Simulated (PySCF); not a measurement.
## Computed NMR parameters against published values

Geometry:
```
atom   x (Å)   y (Å)   z (Å)
  N1   2.687  -0.694  -0.170
  C2   1.617  -0.464   0.166
  C3   0.288  -0.177   0.573
  C4  -0.460   0.930  -0.130
  C5  -0.843  -0.489  -0.378
  H6   0.120  -0.316   1.635
  H7   0.057   1.466  -0.911
  H8  -1.110   1.547   0.471
  H9  -0.588  -0.931  -1.329
 H10  -1.760  -0.865   0.050
```

The experiment to reproduce: δ 13C C4/C5 6.2; C3 -4.5; δ 1H H6 1.29 ppm (measured; solution, not stated per compound (mostly CDCl3 or CCl4); Pretsch, Buehlmann, Badertscher, Structure Determination of Organic Compounds, 4th ed. (2009)).

Method: PBE0/pcSseg-1 with gauge-including orbitals, geometry from GFN2-xTB, in PySCF 2.14.0 with density-fitted response routines (isolated molecule, averaged over atoms made equivalent by symmetry, fast rotation or ring inversion, a single conformation, non-relativistic).

Problem. How close does the calculation come?

Solution. 
Reference values: measured (solution, not stated per compound (mostly CDCl3 or CCl4); Pretsch, Buehlmann, Badertscher, Structure Determination of Organic Compounds, 4th ed. (2009)).
```csv
atoms,quantity,reference,computed,"computed, scaled"
C4/C5,δ 13C,6.2,10.1,7.6
C3,δ 13C,-4.5,-2.8,-4.9
H6,δ 1H,1.29,1.12,1.17
```

Computed shifts are σ(ref) − σ with the named reference compound (TMS for H and C) calculated as an isolated molecule at the same level. The measured values may be among those fitted. Expected solution values come from regression of measured δ (H and C: mostly CDCl3, vs TMS) on computed σ: 13C (scatter 2.1 ppm rms, 2.3 ppm with the 2 outliers that the fit left out); 1H (scatter 0.16 ppm rms, 0.17 ppm with the 2 outliers that the fit left out). Occasional misses reach two or three times the rms, and more in compound classes unlike the fitted ones.

Problem. How far are the unscaled 13C shifts from the references?

Solution. Mean signed difference +2.80 ppm, mean absolute 2.80 ppm over 2 comparisons; the largest is +3.9 ppm at C4/C5 (three-membered-ring carbon).

3 of the 13 published NMR values on file for this molecule are compared. The rest: values whose atom or origin is in doubt.

Time and hardware: the PBE0/pcSseg-1 NMR shielding run behind this (10 atoms in its input) took 6.9 s of wall time on one thread (processor not recorded).
